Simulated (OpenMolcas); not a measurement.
# [AlH3]− (SMILES [AlH3-]), step by step

Wanted: a series of 9 runs (ROHF/3-21G, CASSCF(7,7)/3-21G, CASPT2(7,7)/3-21G, CASPT2[IPEA 0](7,7)/3-21G, SC-NEVPT2(7,7)/3-21G, PC-NEVPT2(7,7)/3-21G, MC-PDFT[tPBE](7,7)/3-21G, MRCI(7,7)/3-21G, and more) of [AlH3]−. 

The results are computed with OpenMolcas 26.06.

## Step 1: The system as given

The species is [AlH3]− (4 atoms), meant as a doublet with charge -1. SMILES: `[AlH3-]`. The Al1–H3 distance was set to 4.213 Å, away from the relaxed value. At this shape a bond of the SMILES string is far longer than usual.

Bond lengths: Al1–H2 1.684 Å, Al1–H4 1.685 Å. Angles: H2–Al1–H4 101.1°.

## Step 2: A single-point energy at ROHF/3-21G (run 1)

Input file step1.input:

```
>>> EXPORT MOLCAS_PRINT=2
&GATEWAY
BasLib=$CurrDir
Coord
4
bohr
Al     3.06610709     4.08967725    -1.59473988
H      4.26226594     4.65417624     1.29975363
H     -2.55133814    -1.29230811     0.09543117
H      5.33436426     2.23602600    -2.84277170
Basis=3-21G
Group=NoSym
&SEWARD
&SCF
UHF
Charge=-1
Spin=2
PrOrbitals=1 1
&RASSCF
FileOrb=$Project.UnaOrb
Spin=2
Nactel=1 0 0
Inactive=8
Ras2=1
OutOrbitals=Canonical
OrbListing=Nothing
```

The basis set 3-21G is read from a file made from the Basis Set Exchange's data (not shown).

Launch:

```console
export MOLCAS_MEM=1860
pymolcas step1.input > step1.log
```

The program printed:

```text
--- Start Module: gateway ---
[...]
--- Stop Module: gateway /rc=_RC_ALL_IS_WELL_ ---
[...]
      Basis functions           19
[...]
--- Start Module: scf ---
[...]
       Convergence after  42 Iterations
[...]
::    Total SCF energy                               -242.1802239997
[...]
      Total spin, S                                     0.6990361984
[...]
--- Stop Module: scf /rc=_RC_ALL_IS_WELL_ ---
[...]
--- Start Module: rasscf ---
[...]
      Number of active orbitals                  1
[...]
      Spin quantum number                      0.5
[...]
      Active orbitals                            1
[...]
      Number of CSFs                             1
[...]
      Number of root(s) required                 1
[...]
      Convergence after 17 iterations
[...]
      printout of CI-coefficients larger than  0.05 for root  1
      energy=    -242.175953
      conf/sym  1     Coeff  Weight
             1  u   1.00000 1.00000
      Natural orbitals and occupation numbers for root  1
      sym 1:   1.000000
      ************************************************************************************************************************
      *                                                    Final results                                                     *
[...]
::    RASSCF root number  1 Total energy:   -242.17595264
[...]
      Total electronic charge=   17.000000
      Total            charge=   -1.000000
[...]
      Dipole Moment (debye):
      Origin of the operator (angstrom)=    1.5842    2.0456   -0.7846
                   X=  5.7286E-01               Y= -7.8458E-01               Z=  6.0946E-01           Total=  1.1468E+00
      Center of Charge (angstrom)
[...]
--- Stop Module: rasscf /rc=_RC_ALL_IS_WELL_ ---
[...]
```

Wall time 2.6 s (1 thread of Arm Neoverse V2, shared host); peak memory 0.37 GiB.

## Step 3: The energy at CASSCF(7,7)/3-21G (run 2)

Input file step2.inp:

```
&gateway
 baslib
 $CurrDir
 coord
 4
 bohr
 Al     3.06610709     4.08967725    -1.59473988
 H      4.26226594     4.65417624     1.29975363
 H     -2.55133814    -1.29230811     0.09543117
 H      5.33436426     2.23602600    -2.84277170
 basis
 3-21G
 group
 NoSym

&seward

&rasscf
 fileorb
 $CurrDir/step1.RasOrb
 spin
 2
 nactel
 7 0 0
 inactive
 5
 ras2
 7
 orblisting
 Nothing
```

The basis set 3-21G is read from a file made from the Basis Set Exchange's data (not shown).

Launch:

```console
export MOLCAS_MEM=1860
pymolcas step2.inp > step2.log
```

The program printed:

```text
--- Start Module: gateway ---
[...]
--- Stop Module: gateway /rc=_RC_ALL_IS_WELL_ ---
--- Start Module: seward ---
[...]
      Basis functions           19
--- Stop Module: seward /rc=_RC_ALL_IS_WELL_ ---
--- Start Module: rasscf ---
[...]
      Number of active orbitals                  7
[...]
      Spin quantum number                      0.5
[...]
      Active orbitals                            7
[...]
      Number of CSFs                           784
[...]
      Number of root(s) required                 1
[...]
      Convergence after 16 iterations
[...]
      printout of CI-coefficients larger than  0.05 for root  1
      energy=    -242.214359
      conf/sym  1111111     Coeff  Weight
             1  222u000  -0.96719 0.93546
             8  22udu00  -0.08511 0.00724
            80  220u200  -0.15674 0.02457
           110  202u020  -0.06235 0.00389
           115  202u002  -0.06507 0.00423
           123  ud2u0ud  -0.08169 0.00667
[...]
      Natural orbitals and occupation numbers for root  1
      sym 1:   1.978462   1.970653   1.929963   1.000156   0.066162   0.026745   0.027858
      ************************************************************************************************************************
      *                                                    Final results                                                     *
[...]
::    RASSCF root number  1 Total energy:   -242.21435864
[...]
      Total electronic charge=   17.000000
      Total            charge=   -1.000000
[...]
      Dipole Moment (debye):
      Origin of the operator (angstrom)=    1.5842    2.0456   -0.7846
                   X=  6.3059E-01               Y= -6.8246E-01               Z=  5.6432E-01           Total=  1.0871E+00
      Center of Charge (angstrom)
[...]
--- Stop Module: rasscf /rc=_RC_ALL_IS_WELL_ ---
[...]
```

Wall time 1.8 s (1 thread of Arm Neoverse V2, shared host); peak memory 0.37 GiB.

Runs 3 to 8 aren't shown in full; the table further down has their settings and results.

## Step 4: A single-point energy at MRACPF(7,7)/3-21G (run 9)

Input file step9.input:

```
>>> EXPORT MOLCAS_PRINT=2

&GATEWAY
 BasLib
 $CurrDir
 Coord
 4
 bohr
 Al     3.06610709     4.08967725    -1.59473988
 H      4.26226594     4.65417624     1.29975363
 H     -2.55133814    -1.29230811     0.09543117
 H      5.33436426     2.23602600    -2.84277170
 Basis
 3-21G
 Group
 NoSym

&SEWARD

&RASSCF
 FileOrb
 $CurrDir/step2.RasOrb
 Spin
 2
 Nactel
 7 0 0
 Inactive
 5
 Ras2
 7
 OrbListing
 Nothing

&MOTRA
 LumOrb
 Frozen
 5

&GUGA
 Electrons
 7
 Spin
 2
 Inactive
 0
 Active
 7
 CIAll
 1

&MRCI
 ACPF
```

The basis set 3-21G is read from a file made from the Basis Set Exchange's data (not shown).

Launch:

```console
export MOLCAS_MEM=1860
pymolcas step9.input > step9.log
```

The program printed:

```text
--- Start Module: gateway ---
[...]
--- Stop Module: gateway /rc=_RC_ALL_IS_WELL_ ---
[...]
      Basis functions           19
[...]
      Number of active orbitals                  7
[...]
      Spin quantum number                      0.5
[...]
      Active orbitals                            7
[...]
      Number of CSFs                           784
[...]
      Number of root(s) required                 1
[...]
      Convergence after  8 iterations
[...]
      printout of CI-coefficients larger than  0.05 for root  1
      energy=    -242.214359
      conf/sym  1111111     Coeff  Weight
             1  222u000   0.96734 0.93574
             8  22udu00   0.08402 0.00706
            80  220u200   0.15671 0.02456
           110  202u020   0.06236 0.00389
           115  202u002   0.06508 0.00424
           123  ud2u0ud   0.08176 0.00668
[...]
      Natural orbitals and occupation numbers for root  1
      sym 1:   1.978464   1.970659   1.930270   1.000156   0.065857   0.026739   0.027855
      ************************************************************************************************************************
      *                                                    Final results                                                     *
[...]
::    RASSCF root number  1 Total energy:   -242.21435864
[...]
      Dipole Moment (debye):
      Origin of the operator (angstrom)=    1.5842    2.0456   -0.7846
                   X=  6.2957E-01               Y= -6.8489E-01               Z=  5.6548E-01           Total=  1.0887E+00
      Center of Charge (angstrom)
[...]
      *** WARNING: Default frozen orbitals is overwritten by user input.
      *** Default values:   2
[...]
--- Start Module: guga ---
[...]
--- Stop Module: guga /rc=_RC_ALL_IS_WELL_ ---
--- Start Module: mrci ---
[...]
       USE THE DEFAULT ACPF G-VALUE GFAC=  0.28571428571428570
[...]
      Total electronic charge=   17.000000
      Total            charge=   -1.000000
[...]
  ACPF State   1     Total energy:   -242.23538032
[...]
--- Stop Module: mrci /rc=_RC_ALL_IS_WELL_ ---
[...]
```

It took 5.4 s on 1 thread of Arm Neoverse V2, shared host; peak memory 0.37 GiB.

## Step 5: All runs side by side

| run | level | active rule | inactive | energy (Eh) | wall time |
| --- | --- | --- | --- | --- | --- |
| 1 | ROHF/3-21G | – | – | -242.175953 | 2.6 s |
| 2 | CASSCF(7,7)/3-21G | full valence | 5 | -242.214359 | 1.8 s |
| 3 | CASPT2(7,7)/3-21G | full valence | 5 | -242.228879 | 1.8 s |
| 4 | CASPT2[IPEA 0](7,7)/3-21G | full valence | 5 | -242.229320 | 1.8 s |
| 5 | SC-NEVPT2(7,7)/3-21G | full valence | 5 | -242.227336 | 2 s |
| 6 | PC-NEVPT2(7,7)/3-21G | full valence | 5 | -242.227557 | 2 s |
| 7 | MC-PDFT[tPBE](7,7)/3-21G | full valence | 5 | -242.574790 | 1.9 s |
| 8 | MRCI(7,7)/3-21G | full valence | 5 | -242.235054 | 5.1 s |
| 9 | MRACPF(7,7)/3-21G | full valence | 5 | -242.235380 | 5.4 s |

## Step 6: Results

| quantity | value |
| --- | --- |
| run 9, MRACPF(7,7)/3-21G: total energy | -242.23538 Eh |

What this shows: Below the ROHF energy at the same shape and in the same basis (3-21G): CASSCF(7,7) -38.4 mEh; CASPT2(7,7) -52.9 mEh; CASPT2[IPEA 0](7,7) -53.4 mEh; SC-NEVPT2(7,7) -51.4 mEh; PC-NEVPT2(7,7) -51.6 mEh; MRCI(7,7) -59.1 mEh. Active-space methods hold only the correlation inside their space unless a perturbation or CI step follows. All runs together took 24 s, the longest 5.4 s.
